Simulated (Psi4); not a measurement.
# S2F2 (Thio-thionyl fluoride): M06-L/def2-SVPD

What is the vertical electron affinity of S2F2 (Thio-thionyl fluoride) at M06-L/def2-SVPD? 

The results are computed with Psi4 1.11.

1 further run of the same task is left out (set aside as unsound or not needed).

**1. The system as given**

S2F2: 4 atoms, total charge 0, spin state singlet. As SMILES, `FS(F)=S`. The shape is that of a PBE0-D4/def2-TZVP optimisation.

Bond lengths: F1–S2 1.606 Å, S2–F3 1.606 Å, S2–S4 1.859 Å. Angles: F1–S2–F3 92.0°, F1–S2–S4 107.9°, F3–S2–S4 107.9°.

**2. Energy and gradient at M06-L/def2-SVPD**

Input file job.py:

```python
import psi4

psi4.set_memory(2200000000)
psi4.set_num_threads(1)
psi4.set_output_file('run.log', False)

molecule = psi4.geometry("""
0 1
F
S 1 1.605866
F 2 1.605882 1 92.01851
S 2 1.858539 1 107.91931 3 -109.56975
symmetry c1
""")

options = {'reference': 'rks', 'puream': True, 'e_convergence': 1e-09, 'd_convergence': 1e-08, 'scf_type': 'pk', 'dft_radial_points': 99, 'dft_spherical_points': 590}
psi4.set_options(options)

e_tot = psi4.gradient("m06-l/def2-SVPD", molecule=molecule)
print('gradient / Eh bohr^-1')
print(e_tot.np.round(6))
```

Launch:

```bash
$ python job.py
```

run.log:

```text
[-0.01430568 -0.02703736 -0.02610955]
 [ 0.00004178  0.03156593 -0.00047062]
 [ 0.01425318 -0.00511544 -0.00493803]]

    h
    h
    h

    -----------------------------------------------------------------------

    Memory:     2.0 GiB
    Threads:    1
                ecpint, einsums, f̶o̶r̶t̶e̶, gauxc, gcp, g̶d̶m̶a̶, geometric, g̶p̶u̶_̶d̶f̶c̶c̶,
                i̶n̶t̶e̶g̶r̶a̶t̶o̶r̶x̶x̶, i̶p̶i̶, libefp, m̶d̶i̶, m̶p̶2̶d̶, m̶r̶c̶c̶, ooo,
                o̶p̶e̶n̶f̶e̶r̶m̶i̶o̶n̶p̶s̶i̶4̶, pcmsolver, p̶s̶i̶4̶f̶o̶c̶k̶c̶i̶, p̶s̶i̶x̶a̶s̶,
                p̶y̶e̶i̶n̶s̶u̶m̶s̶, r̶e̶s̶p̶, s̶i̶m̶i̶n̶t̶, s̶n̶s̶m̶p̶2̶,
                v̶2̶r̶d̶m̶_̶c̶a̶s̶s̶c̶f̶

gradient() will perform analytic gradient computation.

   => Loading Basis Set <=

    Name: DEF2-SVPD
    Role: ORBITAL
    Keyword: BASIS

         ---------------------------------------------------------
                                   SCF
                              RKS Reference
                        1 Threads,   2098 MiB Core
         ---------------------------------------------------------

  ==> Geometry <==

    Molecular point group: c1
    Full point group: C1

    Geometry (in Angstrom), charge = 0, multiplicity = 1:

       Center              X                  Y                   Z               Mass
    ------------   -----------------  -----------------  -----------------  -----------------
         F            0.522585462610     0.113323819782    -1.496472417830    18.998403162730
         S            0.522585462610     0.113323819782     0.109393582170    31.972071174400
         F            0.522585462610    -1.491561730791     0.165956533716    18.998403162730
         S           -1.143645590464     0.705650945559     0.681223861502    31.972071174400

  Running in c1 symmetry.

  Rotational constants: A =      0.27162  B =      0.13239  C =      0.10112 [cm^-1]
  Rotational constants: A =   8142.81875  B =   3968.85621  C =   3031.47672 [MHz]
  Nuclear repulsion =  240.671039639156533

  Charge       = 0
  Multiplicity = 1
  Electrons    = 50
  Nalpha       = 25
  Nbeta        = 25

  ==> Algorithm <==

  SCF Algorithm Type is PK.
  DIIS enabled.
  MOM disabled.
  Fractional occupation disabled.
  Guess Type is SAD.
  Energy threshold   = 1.00e-09
  Density threshold  = 1.00e-08
  Integral threshold = 1.00e-12

  ==> Primary Basis <==

  Basis Set: DEF2-SVPD
    Blend: DEF2-SVPD
    Number of shells: 40
    Number of basis functions: 100
    Number of Cartesian functions: 108
    Spherical Harmonics?: true
    Max angular momentum: 2

  ==> DFT Potential <==

   => LibXC <=

    Version 7.1.2

   => Composite Functional: M06-L <=

    M06-L Meta-GGA XC Functional

    Deriv               =              1
    GGA                 =           TRUE
    Meta                =           TRUE

    Exchange Hybrid     =          FALSE
    MP2 Hybrid          =          FALSE

   => Exchange Functionals <=

    1.0000   XC_MGGA_X_M06_L

   => Correlation Functionals <=

    1.0000   XC_MGGA_C_M06_L

   => LibXC Density Thresholds  <==

    XC_MGGA_C_M06_L:  1.00E-12
    XC_MGGA_X_M06_L:  1.00E-15

   => Molecular Quadrature <=

    Radial Scheme          =       TREUTLER
    Pruning Scheme         =           NONE
    Nuclear Scheme         =       TREUTLER

    Blocking Scheme        =         OCTREE
    BS radius alpha        =              1
    Pruning alpha          =              1
    Radial Points          =             99
    Spherical Points       =            590
    Total Points           =         226777
    Total Blocks           =           1743
    Max Points             =            256
    Max Functions          =             98
    Weights Tolerance      =       1.00E-15

  ==> Integral Setup <==

  Using in-core PK algorithm.
   Calculation information:
      Number of atoms:                   4
      Number of AO shells:              40
      Number of primitives:             72
      Number of atomic orbitals:       108
      Number of basis functions:       100

      Integral cutoff                 1.00e-12
      Number of threads:                 1

  Performing in-core PK
  Using 25507550 doubles for integral storage.
  We computed 318869 shell quartets total.
  Whereas there are 336610 unique shell quartets.

  ==> DiskJK: Disk-Based J/K Matrices <==

    J tasked:                  Yes
    K tasked:                   No
    wK tasked:                  No
    Memory [MiB]:              762
    Schwarz Cutoff:          1E-12

  Cached 50.0% of DFT collocation blocks in 0.691 [GiB].

  Minimum eigenvalue in the overlap matrix is 8.2008261483E-04.
  Reciprocal condition number of the overlap matrix is 1.2619791169E-04.
    Using symmetric orthogonalization.

  ==> Pre-Iterations <==

  SCF Guess: Superposition of Atomic Densities via on-the-fly atomic UHF (no occupation information).

   -------------------------
    Irrep   Nso     Nmo
   -------------------------
     A        100     100
   -------------------------
    Total     100     100
   -------------------------

  ==> Iterations <==

                        Total Energy        Delta E     RMS |[F,P]|

   @RKS iter SAD:  -995.72329171736953   -9.95723e+02   0.00000e+00
   @RKS iter   1:  -995.50237784451110    2.20914e-01   5.19551e-03 ADIIS/DIIS
   @RKS iter   2:  -995.19826877814626    3.04109e-01   9.18326e-03 ADIIS/DIIS
   @RKS iter   3:  -995.57549008731030   -3.77221e-01   2.32077e-03 ADIIS/DIIS
   @RKS iter   4:  -995.60437906765708   -2.88890e-02   1.00492e-03 ADIIS/DIIS
   @RKS iter   5:  -995.60947344060526   -5.09437e-03   2.65139e-04 ADIIS/DIIS
   @RKS iter   6:  -995.60982766593588   -3.54225e-04   4.35432e-05 DIIS
   @RKS iter   7:  -995.60983881850234   -1.11526e-05   7.96309e-06 DIIS
   @RKS iter   8:  -995.60983922655146   -4.08049e-07   1.54302e-06 DIIS
   @RKS iter   9:  -995.60983924056609   -1.40146e-08   5.03464e-07 DIIS
   @RKS iter  10:  -995.60983924235688   -1.79080e-09   1.03704e-07 DIIS
   @RKS iter  11:  -995.60983924239008   -3.31966e-11   6.85442e-08 DIIS
   @RKS iter  12:  -995.60983924240929   -1.92131e-11   1.09409e-08 DIIS
   @RKS iter  13:  -995.60983924240998   -6.82121e-13   2.02412e-09 DIIS
  Energy and wave function converged.

  ==> Post-Iterations <==

   Electrons on quadrature grid:
      Ntotal   =   49.9999962461 ; deviation = -3.754e-06

    Orbital Energies [Eh]
    ---------------------

    Doubly Occupied:

       1A    -88.735923     2A    -88.532237     3A    -24.563810
       4A    -24.563786     5A     -8.107138     6A     -7.928940
       7A     -6.022141     8A     -6.020867     9A     -6.010782
      10A     -5.844721    11A     -5.836311    12A     -5.833751
      13A     -1.251073    14A     -1.201084    15A     -0.836870
      16A     -0.652191    17A     -0.555594    18A     -0.511183
      19A     -0.486248    20A     -0.439011    21A     -0.432436
      22A     -0.412201    23A     -0.340724    24A     -0.296719
      25A     -0.268447

    Virtual:

      26A     -0.113631    27A     -0.062376    28A     -0.029714
      29A      0.020353    30A      0.038697    31A      0.043101
      32A      0.047475    33A      0.069798    34A      0.082035
      35A      0.084944    36A      0.122367    37A      0.133774
      38A      0.156445    39A      0.187351    40A      0.188359
      41A      0.190088    42A      0.192571    43A      0.225971
      44A      0.230423    45A      0.244445    46A      0.256193
      47A      0.263605    48A      0.289474    49A      0.322405
      50A      0.337014    51A      0.344517    52A      0.357511
      53A      0.361713    54A      0.401892    55A      0.502446
      56A      0.554149    57A      0.577105    58A      0.586073
      59A      0.602639    60A      0.624205    61A      0.640658
      62A      0.654115    63A      0.672131    64A      0.724293
      65A      0.733717    66A      0.748070    67A      0.780090
      68A      0.796995    69A      0.807897    70A      0.819391
      71A      0.844551    72A      0.927026    73A      0.955906
      74A      0.973812    75A      1.005355    76A      1.020720
      77A      1.033179    78A      1.039326    79A      1.092643
      80A      1.167398    81A      1.224097    82A      1.404785
      83A      1.452498    84A      1.484731    85A      1.586162
      86A      1.633583    87A      1.767964    88A      1.795878
      89A      2.165929    90A      2.206632    91A      3.278552
      92A      3.281026    93A      3.311244    94A      3.317370
      95A      3.318679    96A      3.325802    97A      3.335161
      98A      3.378046    99A      3.477539   100A      3.560756

    Final Occupation by Irrep:
              A
    DOCC [    25 ]
    NA   [    25 ]
    NB   [    25 ]

  @RKS Final Energy:  -995.60983924240998

   => Energetics <=

    Nuclear Repulsion Energy =            240.6710396391565325
    One-Electron Energy =               -1855.4731925797518670
    Two-Electron Energy =                 691.4710013005727660
    DFT Exchange-Correlation Energy =     -72.2786876023874498
    Empirical Dispersion Energy =           0.0000000000000000
    VV10 Nonlocal Energy =                  0.0000000000000000
    Total Energy =                       -995.6098392424099757

Computation Completed

Properties will be evaluated at   0.000000,   0.000000,   0.000000 [a0]

Properties computed using the SCF density matrix

 Multipole Moments:

 ------------------------------------------------------------------------------------
     Multipole            Electronic (a.u.)      Nuclear  (a.u.)        Total (a.u.)
 ------------------------------------------------------------------------------------

 L = 1.  Multiply by 2.5417464519 to convert [e a0] to [Debye]
 Dipole X            :          1.2199999           -1.0023556            0.2176443
 Dipole Y            :         -1.1042212            1.3217785            0.2175573
 Dipole Z            :         -1.0660255            1.2760114            0.2099859
 Magnitude           :                                                    0.3725511

 ------------------------------------------------------------------------------------

	total time  =         50 seconds =       0.83 minutes

         ------------------------------------------------------------
                                   SCF GRAD
         ------------------------------------------------------------

  ==> Geometry <==

    Molecular point group: c1
    Full point group: C1

    Geometry (in Angstrom), charge = 0, multiplicity = 1:

       Center              X                  Y                   Z               Mass
    ------------   -----------------  -----------------  -----------------  -----------------
         F            0.522585462610     0.113323819782    -1.496472417830    18.998403162730
         S            0.522585462610     0.113323819782     0.109393582170    31.972071174400
         F            0.522585462610    -1.491561730791     0.165956533716    18.998403162730
         S           -1.143645590464     0.705650945559     0.681223861502    31.972071174400

  Nuclear repulsion =  240.671039639156533

  ==> Basis Set <==

  Basis Set: DEF2-SVPD
    Blend: DEF2-SVPD
    Number of shells: 40
    Number of basis functions: 100
    Number of Cartesian functions: 108
    Spherical Harmonics?: true
    Max angular momentum: 2

  ==> DirectJKGrad: Integral-Direct SCF Gradients <==

    Gradient:                    1
    J tasked:                  Yes
    K tasked:                   No
    wK tasked:                  No
    Integrals threads:           1
    Schwarz Cutoff:          1E-12

  ==> DFT Potential <==

   => LibXC <=

    Version 7.1.2

   => Composite Functional: M06-L <=

    M06-L Meta-GGA XC Functional

    Deriv               =              1
    GGA                 =           TRUE
    Meta                =           TRUE

    Exchange Hybrid     =          FALSE
    MP2 Hybrid          =          FALSE

   => Exchange Functionals <=

    1.0000   XC_MGGA_X_M06_L

   => Correlation Functionals <=

    1.0000   XC_MGGA_C_M06_L

   => LibXC Density Thresholds  <==

    XC_MGGA_C_M06_L:  1.00E-12
    XC_MGGA_X_M06_L:  1.00E-15

   => Molecular Quadrature <=

    Radial Scheme          =       TREUTLER
    Pruning Scheme         =           NONE
    Nuclear Scheme         =       TREUTLER

    Blocking Scheme        =         OCTREE
    BS radius alpha        =              1
    Pruning alpha          =              1
    Radial Points          =             99
    Spherical Points       =            590
    Total Points           =         226777
    Total Blocks           =           1743
    Max Points             =            256
    Max Functions          =             98
    Weights Tolerance      =       1.00E-15

  -Total Gradient:
     Atom            X                  Y                   Z
    ------   -----------------  -----------------  -----------------
       1        0.000042185161     0.000641314221     0.031570809030
       2       -0.014305683943    -0.027037358381    -0.026109547677
       3        0.000041781086     0.031565929899    -0.000470623039
       4        0.014253181765    -0.005115441281    -0.004938025610

	total time  =         14 seconds =       0.23 minutes
```

On the terminal:

```text
gradient / Eh bohr^-1
[[ 4.2000e-05  6.4100e-04  3.1571e-02]
 [-1.4306e-02 -2.7037e-02 -2.6110e-02]
 [ 4.2000e-05  3.1566e-02 -4.7100e-04]
 [ 1.4253e-02 -5.1150e-03 -4.9380e-03]]
```

It took 66 s on 1 thread of Intel Xeon Platinum 8175M at 2.50GHz (Skylake/Cascade Lake), shared host; peak memory 1.1 GiB.

(Continued in part 2 of 2.)
